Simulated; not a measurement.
CnHm: r2SCAN-D4/def2-TZVPD single points on relaxed structures, gas phase. Each cluster is the lowest isomer that a short search found in that spin, judged at the geometry's level, and lower ones may exist. HOMO and LUMO are taken over both spins. A negative affinity means that the extra electron isn't bound at that geometry and level; within about 0.2 eV of zero the sign isn't settled. Binding counts from free atoms in the multiplicity of their measured ground term, without zero-point energy. Singlets are spin-restricted. The spins of the ions were chosen, not always searched. The structures are stationary points that may keep the symmetry of their start. Remarks come from the PBE and PBE0 runs and from stability tests at other levels; not every state was tested. A HOMO above zero means that the electron is unbound at that level and held by the basis, or that self-interaction error raises the level; the energy of removing that electron tells which.

```
species  atoms                         state             geometry  HOMO (eV)  LUMO (eV)  gap (eV)  vertical EA (eV)  binding per atom (eV)  point group (within 0.1 Å)                       remarks
   C2H2      4                       singlet     PBE-D4/def2-TZVP      -7.38       0.02      7.39             -1.61                   4.36                         D∞h  HOMO above zero (-1 doublet)
   C3H2      5                       singlet  r2SCAN-D4/def2-TZVP      -5.69      -1.80      3.88             -1.04                   4.49                         C2v  HOMO above zero (-1 doublet)
   C2H4      6                       singlet  r2SCAN-D4/def2-TZVP      -6.97      -0.71      6.26             -1.69                   4.06                         D2h  HOMO above zero (-1 doublet)
   C3H5      8  doublet; reduced ion singlet    PBE0-D4/def2-TZVP      -5.13      -2.54      2.60              0.11                   4.19                         C2v  HOMO above zero (-1 singlet)
   C6H4     10                       singlet    B3LYP-D4/def2-SVP      -5.83      -1.78      4.05             -0.76                   5.03                         C2v  HOMO above zero (-1 doublet)
```

The gap (eV) runs from 2.60 (C3H5) to 7.39 (C2H2). It alternates from one size to the next. The vertical EA (eV) runs from -1.69 (C2H4) to 0.11 (C3H5). It alternates from one size to the next. The binding per atom (eV) runs from 4.06 (C2H4) to 5.03 (C6H4). It doesn't follow size steadily.

Wall time of the runs, where recorded: PBE0-D4/def2-TZVP single point (5 runs, 4 to 10 atoms), 0.3 to 6 s each on 2 to 4 threads; PBE-D4/def2-TZVP relaxation (4 atoms), 1.1 s on 4 threads; r2SCAN-D4/def2-TZVP relaxation (2 runs, 5 to 6 atoms), 1.6 to 2.1 s each on 4 threads; r2SCAN-D4/def2-TZVPD single point (10 runs, 4 to 10 atoms), 0.45 to 17 s each on 2 to 4 threads; PBE0-D4/def2-TZVP relaxation (8 atoms), 8 s on 2 threads; B3LYP-D4/def2-SVP relaxation (10 atoms), 17 s on 4 threads. They ran on various AMD EPYC, Arm Neoverse and Intel Xeon processors. Launch command of the longest: `dft run in.yaml --threads 4 --pin off --events-out ev --progress --plain --max-ram 8704MiB`. This isn't a like-for-like benchmark. The hosts were shared with other jobs. The program was a development build.
